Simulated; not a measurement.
in.yaml

```yaml
crystal:
  periodic: [false, false, false]
  atoms:
    - {symbol: Hf, position_ang: [0.299773, -0.015576, -1.650001]}
    - {symbol: C, position_ang: [-0.000227, -0.015576, -1.950001]}
    - {symbol: H, position_ang: [0.047729, 1.079311, -2.359569]}
    - {symbol: H, position_ang: [0.838442, -0.532335, -2.344067]}
    - {symbol: H, position_ang: [-0.990899, -0.516168, -2.395556]}
basis:
  gaussian: {orbitals: def2-SVP}
total_charge: 1
magnetization: {spin_polarized: false, initial_magnetization: 2}
correlation: {active_space: {ras: {orbitals: [4, 2, 50], electrons: 10, max_holes: 2, max_particles: 2}, fixed_orbitals: true}}
scf: {lower_state_search: off}
```

```sh
$ dft run in.yaml --threads 1 --pin off --events-out ev --progress --plain --max-ram 2393MiB
```

(1) What does the program do with this input?

Results:

(1) Converged. The input was made wrong on purpose (atoms on top of each other), so the run isn't a sound calculation of what was asked.
```
these checks for a lower state are left out or cut short: stability, starts, cluster_reference, orbital_swaps, neighbouring_geometries, increment
622 factors; integrals over basis functions are off by at most 5.8e-4 eV
mean field evaluation 1: about -1336.4700 eV, gradient 5.8e1 eV
mean field evaluation 2: about -1336.5131 eV, gradient 5.8e1 eV
mean field evaluation 4: about -1342.9117 eV, gradient 3.8e0 eV
mean field evaluation 8: about -1343.0683 eV, gradient 2.9e-1 eV
mean field -1343.07024858 eV, -49.3569212694 hartree, gradient 1.9e-6 eV, S^2 2.000000; 0 other end points of the search recorded, 0 dependent functions left out
reference -1343.07024858 eV, -49.3569212694 hartree; 11, 9 occupied and 50, 52 virtual orbitals, 622 factors
state -1348.08216609 eV, -49.5411058410 hartree
Total energy: -1348.08216609 eV, -49.5411058410 hartree
Checks for a lower state left out: stability, starts, cluster_reference, orbital_swaps, neighbouring_geometries, increment
```

Run time: the calculation behind this (5 atoms in its input) took 8.5 s of wall time on one thread of Arm Neoverse V1. The host was shared with other jobs. The program was a development build.
